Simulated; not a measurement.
## Rock-salt YN: band gap by level of theory

No measured gap is used here. A row without the word "indirect" isn't thereby direct: RPBE, r²SCAN-D4 and Hartree–Fock also give an indirect gap, from Γ to X.

```
level (code)                        value (eV)  cell (Å³/atom)
-----------------------------  ---------------  --------------
LDA+SOC               0.07 (indirect)           14.50
BLYP                             0.33           14.50
revPBE                              …           14.98
RPBE                             0.23           14.50
PBE-D3(BJ)                       0.17           14.43
PBEsol-D3(BJ)                    0.03           14.00
rVV10                            0.25           14.97
r²SCAN-D4                           …           14.56
B3LYP (VWN-RPA form)             1.56           14.50
HSE06+SOC             1.05 (indirect)           14.50
LC-ωPBE                             …           14.50
Hartree–Fock                        …           14.50
```

Question: What belongs in the gaps?

Answer: 
- revPBE, value (eV): 0.27
- r²SCAN-D4, value (eV): 0.57
- LC-ωPBE, value (eV): 5.72
- Hartree–Fock, value (eV): 7.73

Computed values are for a static lattice. Spin–orbit coupling is included only where a level's name says +SOC; with heavier elements it mostly lowers gaps and can invert bands.  Values are at the measured cell; revPBE at the level's own equilibrium cell; PBE-D3(BJ) at the level's own relaxed cell; PBEsol-D3(BJ) at the level's own equilibrium cell; rVV10 at the level's own relaxed cell; r²SCAN-D4 at the level's own equilibrium cell; LC-ωPBE at the level's own equilibrium cell. Cutoffs and k meshes differ between the levels. The program's density-functional and Hartree–Fock values are scalar-relativistic unless marked +SOC, with PAW data made under PBE.
